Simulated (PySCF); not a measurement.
An unknown is described by computed data only.

Formula: C6H12.

| Item | Value |
| --- | --- |
| Couplings | largest of the computed one-bond spin–spin couplings (means over like bonds): 13C–1H +155.1 (×2), 13C–1H +132.8 (×6), 13C–1H +131.1 (×4), 13C–13C +78.1, 13C–13C +46.5 (×2), 13C–13C +36.5 (×2) Hz [B3LYP/pcJ-1, spin–dipole term left out] |
| Polarisability | 77.6 au [CAM-B3LYP/def2-SVPD] |
| Valence photoelectron | vertical ionisation energy: 9.03 eV [ΔSCF CAM-B3LYP/def2-SVPD] |
| XPS | C1s 289.9 (×2), C1s 290.4 (×2), C1s 290.6 (×2) eV [ΔSCF SCAN, pcX-2 on the ionised atom, pcseg-1 elsewhere, spin-free X2C] |
| Rotational structure | rotational constants A, B, C: 9.335, 1.362, 1.285 GHz [PBE0-D3(BJ)/def2-SVP] |
| UV, first state | lowest singlet excitation: 7.06 eV (176 nm, f = 0.481) [TDDFT CAM-B3LYP/def2-SVPD] |
| 13C NMR | chemical shifts (computed TMS as zero) by class: 140.5 (2 C), 30.8 (2 C), 17.0 (2 C) ppm [GIAO PBE0/pcSseg-1] |

Electronic properties: PySCF, gas phase, density fitting. Levels stand in brackets. Geometry: PBE0-D3(BJ)/def2-SVP, one conformer, isolated molecule. Each NMR value is the plain mean over a class of atoms that symmetry, rotation or inversion makes alike.

Problem. What is the compound? Reason from the data.

Solution. Numbering: `[CH3:1][CH2:2]/[CH:3]=[CH:4]/[CH2:5][CH3:6]`. Its formula, C6H12, gives 1 degree of unsaturation: 0 rings and 1 π bond in the structure found. 6 carbons fall into 3 classes; from least to most shielded: alkene CH carbon [C3/C4] (140.5 ppm, 2 C), allylic carbon [C2/C5] (30.8 ppm, 2 C), methyl carbon [C1/C6] (17.0 ppm, 2 C). The couplings run between: +155.1 Hz, alkene CH carbon [C3] and its hydrogen (with 1 like pair); +132.8 Hz, methyl carbon [C1] and its hydrogen (with 5 like pairs); +131.1 Hz, allylic carbon [C2] and its hydrogen (with 3 like pairs); +78.1 Hz, alkene CH carbon [C3] and alkene CH carbon [C4]; +46.5 Hz, allylic carbon [C2] and alkene CH carbon [C3] (with 1 like pair); +36.5 Hz, methyl carbon [C1] and allylic carbon [C2] (with 1 like pair). The core levels belong to: C1s 289.9 eV, alkene CH carbon [C3/C4]; C1s 290.4 eV, methyl carbon [C1/C6]; C1s 290.6 eV, allylic carbon [C2/C5]. The optimised geometry has point group C2 and is an asymmetric top. Structure: `CC/C=C/CC` (trans-3-hexene). Computed isomers that give other values at the same levels: `C=CCCCC` (13C chemical shifts (computed TMS as zero) by class: 148.9 (1 C), 121.9 (1 C), 40.1 (1 C), 36.4 (1 C), 27.1 (1 C), 16.6 (1 C) ppm); `C=CCC(C)C` (rotational constant A: 6.835 GHz; this holds for the one conformer computed); `C[C@H]1C[C@H](C)C1` (13C chemical shifts (computed TMS as zero) by class: 36.7 (2 C), 27.2 (2 C), 23.0 (2 C) ppm). The assignments are read from this structure; whether some other isomer fits the data as well wasn't checked.

Shape of the structure used: `[CH3:1][CH2:2]/[CH:3]=[CH:4]/[CH2:5][CH3:6]`: C1–C2–C3–C4 118°, C3–C4–C5–C6 118°.

Run times: 8 timed runs behind this (inputs of 18 atoms) took 18 s to 2.7 min of wall time each (median 64 s), on one thread of Arm Neoverse V1 (where recorded). Among them: PBE0/pcSseg-1 NMR shielding (3 runs), 18 to 37 s each; PBE0-D3(BJ)/def2-SVP geometry optimisation (2 runs), 63 s to 1.7 min each; B3LYP/pcJ-1 indirect spin-spin coupling, 2 min; TDDFT CAM-B3LYP/def2-SVPD, 2.7 min. This isn't a like-for-like benchmark. Some hosts were shared with other jobs, which can slow a run.
